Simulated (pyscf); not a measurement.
Elementary routes open to H₃Si–I (SMILES [SiH3]I) + H• (SMILES [H]) in the gas phase (doublet surface):
A. •H₂Si–I (SMILES [SiH2]I) + H₂ (SMILES [H][H]) (H–Si broken; H–H formed)
B. I• (SMILES [I]) + SiH₄ (SMILES [SiH4]) (I–Si broken; H–Si formed)

Optimised with ωB97X-D3(BJ)/def2-SVP in PySCF.

Task: Rank the routes by free-energy barrier at 600 K, lowest first, for ωB97M-D3(BJ)/def2-TZVP energies (ideal gas, 1 atm, RRHO with modes under 100 cm⁻¹ raised to 100, one conformer, R ln 2 for chiral ones without a mode under 150 cm⁻¹).

Result: A (14.3 kcal/mol), B (18.5 kcal/mol)

Route A is the fastest of these, ahead of the next by 4.2 kcal/mol. The most stable products are those of A (ΔG = -16.7 kcal/mol), so kinetics and thermodynamics agree. At 1200 K A is still the fastest. Only these routes are compared; each barrier is that of the saddle found, and lower ones may exist. Left out: orbital degeneracy and the spin-orbit lowering of I, which is large for Br, Se, Te and I. Elements past Kr carry the def2 core potentials, without spin-orbit coupling.
